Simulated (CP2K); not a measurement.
# BH2ClO (SMILES OBCl): B3LYP/6-31G(d) (spherical functions), part 2 of 2

CP2K 2026.2. The steps go on from the part before.

### 3 The distorted shape

File gas.inp:

```
&GLOBAL
  PROJECT_NAME gas
  RUN_TYPE ENERGY
  PRINT_LEVEL MEDIUM
&END GLOBAL
&FORCE_EVAL
  METHOD Quickstep
  &DFT
    BASIS_SET_FILE_NAME ./6_31gs.basis
    POTENTIAL_FILE_NAME POTENTIAL
    CHARGE 0
    MULTIPLICITY 1
    &QS
      METHOD GAPW
      EPS_DEFAULT 1.0E-10
    &END QS
    &MGRID
      CUTOFF 280
      REL_CUTOFF 50
      NGRIDS 4
    &END MGRID
    &POISSON
      PERIODIC NONE
      POISSON_SOLVER MULTIPOLE
    &END POISSON
    &SCF
      SCF_GUESS ATOMIC
      EPS_SCF 1.0E-06
      MAX_SCF 50
      &OT ON
        MINIMIZER DIIS
        PRECONDITIONER FULL_ALL
      &END OT
      &OUTER_SCF
        EPS_SCF 1.0E-06
        MAX_SCF 8
      &END OUTER_SCF
    &END SCF
    &XC
      &XC_FUNCTIONAL
        &HYB_GGA_XC_B3LYP
        &END HYB_GGA_XC_B3LYP
      &END XC_FUNCTIONAL
      &HF
        FRACTION 0.2
        &SCREENING
          EPS_SCHWARZ 1.0E-10
          SCREEN_ON_INITIAL_P F
        &END SCREENING
        &INTERACTION_POTENTIAL
          POTENTIAL_TYPE COULOMB
        &END INTERACTION_POTENTIAL
        &MEMORY
          MAX_MEMORY 1050
        &END MEMORY
      &END HF
    &END XC
    &PRINT
      &MOMENTS
        PERIODIC F
        REFERENCE COM
        MAX_MOMENT 1
      &END MOMENTS
      &MO_CUBES
        NLUMO 3
        NHOMO -1
        WRITE_CUBE F
      &END MO_CUBES
      &LOWDIN ON
      &END LOWDIN
      &HIRSHFELD OFF
      &END HIRSHFELD
    &END PRINT
  &END DFT
  &SUBSYS
    &CELL
      ABC [angstrom] 10.1 9.7 8.3
      PERIODIC NONE
    &END CELL
    &COORD
      SCALED T
      O    0.40621881   0.41860175   0.47168265
      B    0.52921881   0.46823062   0.48864651
      Cl   0.56977327   0.63660175   0.42440554
      H    0.34538713   0.48249866   0.42267060
      H    0.65461287   0.36339825   0.57732940
    &END COORD
    &KIND O
      BASIS_SET 6-31Gs
      POTENTIAL ALL
      LEBEDEV_GRID 194
      RADIAL_GRID 100
    &END KIND
    &KIND B
      BASIS_SET 6-31Gs
      POTENTIAL ALL
      LEBEDEV_GRID 194
      RADIAL_GRID 100
    &END KIND
    &KIND Cl
      BASIS_SET 6-31Gs
      POTENTIAL ALL
      LEBEDEV_GRID 194
      RADIAL_GRID 100
    &END KIND
    &KIND H
      BASIS_SET 6-31Gs
      POTENTIAL ALL
      LEBEDEV_GRID 194
      RADIAL_GRID 100
    &END KIND
  &END SUBSYS
&END FORCE_EVAL
```

Command:

```console
$ OMP_NUM_THREADS=1 cp2k.psmp -i gas.inp > gas.out 2>&1
```

Log:

```text
CP2K| version string:                                       CP2K version 2026.2
 CP2K| Input file name                                                   gas.inp

 GLOBAL| Basis set file name                                      ./6_31gs.basis
 GLOBAL| Potential file name                                           POTENTIAL
 GLOBAL| Coordinate file name                                      __STD_INPUT__
 GLOBAL| Method name                                                        CP2K
 GLOBAL| Project name                                                        gas
 GLOBAL| Run type                                                         ENERGY
 GLOBAL| FFT library                                                       FFTW3
 GLOBAL| Diagonalization library                                       ScaLAPACK
 GLOBAL| Global print level                                               MEDIUM
 GLOBAL| Total number of message passing processes                             1
 GLOBAL| Number of threads for this process                                    1
 GLOBAL| CPU model name                                                  UNKNOWN

 CELL| Volume [angstrom^3]:                                           813.151000
 CELL| Vector a [angstrom]:      10.100     0.000     0.000   |a| =    10.100000
 CELL| Vector b [angstrom]:       0.000     9.700     0.000   |b| =     9.700000
 CELL| Vector c [angstrom]:       0.000     0.000     8.300   |c| =     8.300000
 CELL| Angle (b,c), alpha [degree]:                                    90.000000
 CELL| Angle (a,c), beta  [degree]:                                    90.000000
 CELL| Angle (a,b), gamma [degree]:                                    90.000000
 CELL| Numerically orthorhombic:                                             YES
 CELL| Periodicity                                                          NONE

 GENERATE|  Preliminary Number of Bonds generated:                             0
 GENERATE|  Achieved consistency in connectivity generation.

 PW_GRID| Information for grid number                                          1
 PW_GRID| Cutoff [a.u.]                                                     31.2
 PW_GRID| spherical cutoff:                                                   NO
 PW_GRID|   Bounds   1              0      49                Points:          50
 PW_GRID|   Bounds   2              0      49                Points:          50
 PW_GRID|   Bounds   3              0      49                Points:          50
 PW_GRID| Volume element (a.u.^3)  0.4390E-01     Volume (a.u.^3)      5487.4150
 PW_GRID| Grid span                                                    HALFSPACE

 DFT| Spin restricted Kohn-Sham (RKS) calculation                            RKS
 DFT| Multiplicity                                                             1
 DFT| Number of spin states                                                    1
 DFT| Charge                                                                   0
 DFT| Self-interaction correction (SIC)                                       NO
 DFT| Cutoffs: density                                              1.000000E-10
 DFT|          gradient                                             1.000000E-10
 DFT|          tau                                                  1.000000E-10
 DFT|          cutoff_smoothing_range                               0.000000E+00
 DFT| XC density smoothing                                                  NONE
 DFT| XC derivatives                                                          PW

 FUNCTIONAL| HYB_GGA_XC_B3LYP:
 FUNCTIONAL| {scale=1.000, spin-unpolarized}

[... 263 lines left out ...]
  Decoupling Energy:                                               0.0012094576
[... 4 lines left out ...]
  Decoupling Energy:                                               0.0024038735
[... 3 lines left out ...]
  Decoupling Energy:                                               0.0021547616
[... 3 lines left out ...]
  Decoupling Energy:                                               0.0013476671
[... 3 lines left out ...]
  Decoupling Energy:                                               0.0006728007
[... 3 lines left out ...]
  Decoupling Energy:                                               0.0004255400
[... 3 lines left out ...]
  Decoupling Energy:                                               0.0003190181
[... 3 lines left out ...]
  Decoupling Energy:                                               0.0003016532
[... 3 lines left out ...]
  Decoupling Energy:                                               0.0003471024
[... 3 lines left out ...]
  Decoupling Energy:                                               0.0004092622
[... 3 lines left out ...]
  Decoupling Energy:                                               0.0003902093
[... 3 lines left out ...]
  Decoupling Energy:                                               0.0002526547
[... 3 lines left out ...]
  Decoupling Energy:                                               0.0003291895
[... 3 lines left out ...]
  Decoupling Energy:                                               0.0003259652
[... 3 lines left out ...]
  Decoupling Energy:                                               0.0003220794
[... 3 lines left out ...]
  Decoupling Energy:                                               0.0002257703
[... 3 lines left out ...]
  Decoupling Energy:                                               0.0002101621
[... 3 lines left out ...]
  Decoupling Energy:                                               0.0002053701
[... 3 lines left out ...]
  Decoupling Energy:                                               0.0001988678
[... 3 lines left out ...]
  Decoupling Energy:                                               0.0002071618
[... 3 lines left out ...]
  Decoupling Energy:                                               0.0002144711
[... 3 lines left out ...]
  Decoupling Energy:                                               0.0002165738
[... 3 lines left out ...]
  Decoupling Energy:                                               0.0002152522
[... 3 lines left out ...]
  Decoupling Energy:                                               0.0002120424
[... 3 lines left out ...]
  Decoupling Energy:                                               0.0002112674
[... 15 lines left out ...]
  Core Hamiltonian energy:                                   -277.60782431319177
[... 1 line left out ...]
  Exchange-correlation energy:                                 -7.28995622052391
[... 5 lines left out ...]
  Total energy:                                              -561.48573948682383
[... 14 lines left out ...]
  Step     Update method      Time    Convergence         Total energy    Change
[... 3 lines left out ...]
  Decoupling Energy:                                               0.0002045277
[... 1 line left out ...]
  Decoupling Energy:                                               0.0002039065
     3 OT DIIS     0.15E+00    1.0     0.00013096      -561.4858234890 -1.30E-05
  Decoupling Energy:                                               0.0002033544
     4 OT DIIS     0.15E+00    1.0     0.00002944      -561.4858246705 -1.18E-06
  Decoupling Energy:                                               0.0002033119
     5 OT DIIS     0.15E+00    1.0     0.00000597      -561.4858247145 -4.40E-08
  Decoupling Energy:                                               0.0002033745
     6 OT DIIS     0.15E+00    1.0     0.00000146      -561.4858247179 -3.40E-09
  Decoupling Energy:                                               0.0002033772
     7 OT DIIS     0.15E+00    1.0     0.00000040      -561.4858247185 -5.94E-10

  *** SCF run converged in     7 steps ***

  Electronic density on regular grids:        -19.1560029226       12.8439970774
  Core density on regular grids:               32.0000000000        0.0000000000
  Hard and soft densities (Lebedev):          -40.9864719304      -28.1424761536
  Total Rho_soft + Rho1_hard - Rho1_soft      -31.9999986995
  Total charge density (r-space):               0.0000013005
  Total Rho_soft + Rho0_soft (g-space):        -0.0000003659

  Overlap energy of the core charge distribution:               0.00000699551200
  Self energy of the core charge distribution:               -290.82583235112349
  Core Hamiltonian energy:                                   -277.60370087552883
  Hartree energy:                                              75.81661602874073
  Exchange-correlation energy:                                 -7.29083936541420
  Hartree-Fock Exchange energy:                                -8.06100483053641

  GAPW| Exc from hard and soft atomic rho1:                   -26.25508197238414
  GAPW| local Eh = 1 center integrals:                        -27.26598834777400

  Total energy:                                              -561.48582471850818

  outer SCF iter =    2 RMS gradient =   0.40E-06 energy =       -561.4858247185
  outer SCF loop converged in   2 iterations or   57 steps

 !-----------------------------------------------------------------------------!
                     Mulliken Population Analysis

 #  Atom  Element  Kind  Atomic population                           Net charge
       1     O        1          8.488197                             -0.488197
       2     B        2          4.716272                              0.283728
       3     Cl       3         17.149433                             -0.149433
       4     H        4          0.570959                              0.429041
       5     H        4          1.075138                             -0.075138
 # Total charge                             32.000000                 -0.000000

 !-----------------------------------------------------------------------------!

 LOWDIN POPULATION ANALYSIS

 #  Atom  Element  Kind  Atomic population                           Net charge
       1     O        1          8.200124                             -0.200124
       2     B        2          5.132147                             -0.132147
       3     Cl       3         16.969314                              0.030686
       4     H        4          0.656466                              0.343534
       5     H        4          1.041949                             -0.041949
 # Total charge                             32.000000                 -0.000000

 ELECTRIC/MAGNETIC MOMENTS
  Reference Point [Bohr]              9.92588918     10.03260287      7.04790567
  Charges
    Electronic=    -32.00000000    Core=    32.00000000    Total=    -0.00000000
  Dipoles are based on the traditional operator.
  Dipole moment [Debye]
    X= -0.1826545E+01 Y=  0.6408996E+00 Z= -0.7399405E+00  Total=      2.0723253

  Eigenvalues of the occupied subspace spin            1
 ---------------------------------------------
    -101.53755695    -19.20115684     -9.47180719     -7.23219646
      -7.22688840     -7.22562758     -6.86707840     -1.07227183
      -0.84931620     -0.60027336     -0.48435618     -0.42168154
      -0.41027386     -0.34377191     -0.34342961     -0.29233509
 Fermi Energy [eV] :   -7.954842

  Using OT eigensolver for additional unoccupied orbitals spin            1
  Lowest Eigenvalues of the unoccupied subspace spin            1
 -----------------------------------------------------
 OT| Eigensolver reached convergence in 167 iterations
      -0.01440449      0.00216552      0.05867163

 HOMO - LUMO gap [eV] :    7.562876

 ENERGY| Total FORCE_EVAL ( QS ) energy [hartree]           -561.485824718508184

 MEMORY| Estimated peak process memory [MiB]                                 524

 -------------------------------------------------------------------------------
 ----                             MULTIGRID INFO                            ----
 -------------------------------------------------------------------------------
 count for grid        1:          13622          cutoff [a.u.]          140.00
 count for grid        2:           1337          cutoff [a.u.]           46.67
 count for grid        3:            409          cutoff [a.u.]           15.56
 count for grid        4:             20          cutoff [a.u.]            5.19
 total gridlevel count  :          15388

 -------------------------------------------------------------------------------
 -                                                                             -
 -                                T I M I N G                                  -
 -                                                                             -
 -------------------------------------------------------------------------------
 SUBROUTINE                       CALLS  ASD         SELF TIME        TOTAL TIME
                                MAXIMUM       AVERAGE  MAXIMUM  AVERAGE  MAXIMUM
 CP2K                                 1  1.0    0.016    0.016   59.525   59.525
 qs_energies                          1  2.0    0.000    0.000   59.252   59.252
 scf_env_do_scf                       1  3.0    0.000    0.000   58.627   58.627
 scf_env_do_scf_inner_loop           57  4.0    0.006    0.006   54.863   54.863
 qs_ks_update_qs_env                 59  5.0    0.000    0.000   54.282   54.282
 rebuild_ks_matrix                   57  6.0    0.000    0.000   54.279   54.279
 qs_ks_build_kohn_sham_matrix        57  7.0    0.012    0.012   54.279   54.279
 qs_vxc_create                       57  8.0    0.001    0.001   31.726   31.726
 xc_vxc_pw_create                    57  9.0    0.295    0.295   31.725   31.725
 xc_functional_eval                 627 10.1    0.006    0.006   24.501   24.501
 libxc_lda_eval                     627 11.1   24.483   24.483   24.495   24.495
 xc_rho_set_and_dset_create          57 10.0    0.199    0.199   24.016   24.016
 fft_wrap_pw1pw2                   1031 10.3    0.025    0.025   18.209   18.209
 fft_wrap_pw1pw2_140                686 11.7    0.149    0.149   17.663   17.663
 calculate_vxc_atom                  57  8.0    0.969    0.969   11.559   11.559
 -------------------------------------------------------------------------------

 -------------------------------------------------------------------------------
```

Run time: 60 s. Hardware: 1 thread of Arm Neoverse V2, shared host; peak memory 0.51 GiB.

### 4 Outcome

This closing draws on all 2 parts.

At B3LYP/6-31G* (spherical functions):

```
                                                         quantity          value
                                        first shape: total energy  -561.55656 Eh
                                       first shape: dipole moment         1.34 D
                                         first shape: HOMO energy       -8.71 eV
                                         first shape: LUMO energy       -0.18 eV
                                       first shape: HOMO–LUMO gap        8.52 eV
                                    distorted shape: total energy  -561.48582 Eh
                                   distorted shape: dipole moment         2.07 D
                                     distorted shape: HOMO energy       -7.95 eV
                                     distorted shape: LUMO energy       -0.39 eV
                                   distorted shape: HOMO–LUMO gap        7.56 eV
energy change with the B2–H5 bond stretched from 1.189 to 1.783 Å       1.925 eV
```

**Reading.** With the B2–H5 bond stretched from 1.189 to 1.783 Å the energy rises by 1.92 eV (44 kcal/mol). The first shape isn't relaxed at this level, so the change isn't measured from a minimum.
